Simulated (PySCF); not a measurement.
Work out the structure from these simulated measurements.

Formula: C4H8O.

* Polarisability: 52.4 au [PBE0/def2-SVPD]
* UV, first state: lowest singlet excitation: 4.54 eV (273 nm, f = 0.000) [TDDFT PBE0/def2-SVPD]
* Triplet: lowest triplet excitation (Tamm–Dancoff): 3.93 eV [TDA PBE0/def2-SVPD]
* 13C NMR: chemical shifts (computed TMS as zero) by class: 211.7 (1 C), 39.4 (1 C), 32.1 (1 C), 9.5 (1 C) ppm [GIAO PBE0/pcSseg-1]
* Couplings: largest of the computed one-bond spin–spin couplings (means over like bonds): 13C–1H +134.2 (×3), 13C–1H +132.8 (×3), 13C–1H +131.6 (×2), 13C–13C +41.2, 13C–13C +40.2, 13C–13C +35.5, 17O–13C +33.2 Hz [B3LYP/pcJ-1, spin–dipole term left out]
* Dipole: 2.95 D [PBE0/def2-SVPD]
* UV, strongest line: among the 8 lowest singlet transitions: S8 at 8.44 eV (147 nm, f = 0.025) [TDDFT PBE0/def2-SVPD]
* Rotational structure: rotational constants A, B, C: 9.426, 3.672, 2.791 GHz [GFN2-xTB]
* NMR, other nuclei: isotropic shieldings of nuclei other than C and H, by class: -332 (1 O) ppm [GIAO PBE0/pcSseg-1]
* 1H NMR: chemical shifts (computed TMS as zero) by class: 2.32 (2 H), 2.11 (3 H), 1.05 (3 H) ppm [GIAO PBE0/pcSseg-1]

Gas-phase values; electronic properties from PySCF, density fitting. Levels stand in brackets. Isolated species at its GFN2-xTB geometry (one conformer only). NMR values are class means; diastereotopic atoms form classes of their own.

Q: Propose a structure and show how it fits.

A: Numbering: `[CH3:1][CH2:2][C:3]([CH3:4])=[O:5]`. Its formula, C4H8O, gives 1 degree of unsaturation: 0 rings and 1 π bond in the structure found. 4 carbons fall into 4 classes; from least to most shielded: ketone carbonyl carbon [C3] (211.7 ppm), sp3 carbon next to a carbonyl [C2] (39.4 ppm), methyl carbon next to a carbonyl [C4] (32.1 ppm), methyl carbon [C1] (9.5 ppm). Hydrogen classes from least to most shielded: 2 H on an sp3 carbon next to a carbonyl, C2 (2.32 ppm), 3 H on a methyl carbon next to a carbonyl, C4 (2.11 ppm), 3 H on a methyl carbon, C1 (1.05 ppm, a mean of values up to 0.7 ppm apart in this geometry). The other shieldings belong to: -332 ppm, ketone oxygen [O5]. The couplings run between: +134.2 Hz, methyl carbon [C1] and its hydrogen (with 2 like pairs); +132.8 Hz, methyl carbon next to a carbonyl [C4] and its hydrogen (with 2 like pairs); +131.6 Hz, sp3 carbon next to a carbonyl [C2] and its hydrogen (with 1 like pair); +41.2 Hz, ketone carbonyl carbon [C3] and methyl carbon next to a carbonyl [C4]; +40.2 Hz, sp3 carbon next to a carbonyl [C2] and ketone carbonyl carbon [C3]; +35.5 Hz, methyl carbon [C1] and sp3 carbon next to a carbonyl [C2]; +33.2 Hz, ketone oxygen [O5] and ketone carbonyl carbon [C3]. S1 is mainly HOMO→LUMO (weight 0.98); the largest Löwdin shares of the orbital it empties are 0.60 on the ketone oxygen, 0.12 on the ketone carbonyl carbon, 0.11 on the sp3 carbon next to a carbonyl and 0.11 on the methyl carbon next to a carbonyl, of the orbital it fills 0.38 on the ketone carbonyl carbon, 0.33 on the ketone oxygen, 0.07 on the sp3 carbon next to a carbonyl and 0.07 on the methyl carbon next to a carbonyl. The optimised geometry has point group C1 and is an asymmetric top. Structure: `CCC(C)=O` (2-butanone). Computed isomers that give other values at the same levels: `C=COCC` (rotational constant A: 16.875 GHz; this holds for the one conformer computed); `OC1CCC1` (13C chemical shifts (computed TMS as zero) by class: 69.9 (1 C), 32.6 (2 C), 12.0 (1 C) ppm); `C=CCOC` (13C chemical shifts (computed TMS as zero) by class: 147.3 (1 C), 125.4 (1 C), 79.0 (1 C), 58.4 (1 C) ppm). The assignments are read from this structure; whether some other isomer fits the data as well wasn't checked.

Shape of the structure used: `[CH3:1][CH2:2][C:3]([CH3:4])=[O:5]`: C1–C2–C3–C4 169°.

Timing: 6 timed runs behind this (inputs of 13 atoms) took 9 to 21 s of wall time each (median 15 s), on one thread (processor not recorded). Of these: PBE0/pcSseg-1 NMR shielding (3 runs), 9 to 21 s each; TDDFT PBE0/def2-SVPD, 13 s; B3LYP/pcJ-1 indirect spin-spin coupling, 19 s. The times give a sense of scale, and aren't a controlled comparison.
